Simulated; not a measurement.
Input (CCSD(T)/6-31G):

Input:
```yaml
crystal:
  periodic: [false, false, false]
  atoms:
    - {symbol: O, position_ang: [0.33202246, 1.26333195, 0.22164394]}
    - {symbol: C, position_ang: [0.04689931, 0.01703971, 0.00188739]}
    - {symbol: N, position_ang: [0.96756786, -0.88784036, -0.18696653]}
    - {symbol: C, position_ang: [-1.39460548, -0.30999386, -0.02027044]}
    - {symbol: H, position_ang: [0.70599867, -1.84972292, -0.35549509]}
    - {symbol: H, position_ang: [-1.87846756, 0.29343208, -0.79149716]}
    - {symbol: H, position_ang: [-1.57306342, -1.36514710, -0.20795893]}
    - {symbol: H, position_ang: [-1.83354797, -0.02170943, 0.93746522]}
    - {symbol: H, position_ang: [1.95893566, -0.68158913, -0.17512909]}
    - {symbol: H, position_ang: [1.27722700, 1.49068828, 0.23852760]}
basis:
  gaussian:
    orbitals: 6-31G
total_charge: 1
magnetization: {spin_polarized: false}
correlation: {method: ccsd_t, electrons: outside_noble_gas}
```

Output:

```
Functional definition: HF
integrals: 0.02 GiB planned
653 factors; integrals over basis functions are off by at most 2.3e-4 eV
mean field: 0.12 GiB planned
mean field evaluation 1: about -5662.0965 eV, gradient 4.4e1 eV
mean field evaluation 2: about -5662.0998 eV, gradient 4.4e1 eV
mean field evaluation 4: about -5666.1465 eV, gradient 3.4e0 eV
mean field evaluation 8: about -5666.1790 eV, gradient 3.2e-4 eV
mean field evaluation 16: about -5666.1772 eV, gradient 2.4e-1 eV
mean field -5666.17897294 eV, -208.2282365814 hartree, gradient 3.1e-6 eV, S^2 0.000000; 0 other end points of the search recorded, 0 dependent functions left out
4 core orbitals not correlated
reference -5666.17897294 eV, -208.2282365814 hartree; 12, 12 occupied and 32, 32 virtual orbitals, 653 factors
second order -10.88008425 eV of doubles, -0.00000000 eV of singles
coupled cluster: 0.10 GiB planned
cycle   1  -11.19763915 eV  change   -3.2e-1 eV  update   9.4e-2
cycle   2  -11.58438414 eV  change   -3.9e-1 eV  update   3.0e-2
cycle   3  -11.70871614 eV  change   -1.2e-1 eV  update   1.6e-2
cycle   4  -11.70965235 eV  change   -9.4e-4 eV  update   3.8e-3
cycle   5  -11.70642153 eV  change    3.2e-3 eV  update   1.3e-3
cycle   6  -11.70608945 eV  change    3.3e-4 eV  update   4.4e-4
cycle   7  -11.70585344 eV  change    2.4e-4 eV  update   1.3e-4
cycle   8  -11.70585599 eV  change   -2.5e-6 eV  update   4.9e-5
cycle   9  -11.70588407 eV  change   -2.8e-5 eV  update   1.8e-5
cycle  10  -11.70588573 eV  change   -1.7e-6 eV  update   6.6e-6
perturbative correction -0.29484342 eV, -0.0108352960 hartree
Total energy: -5678.17970209 eV, -208.6692552433 hartree
```

It need not be the lowest isomer of its formula.
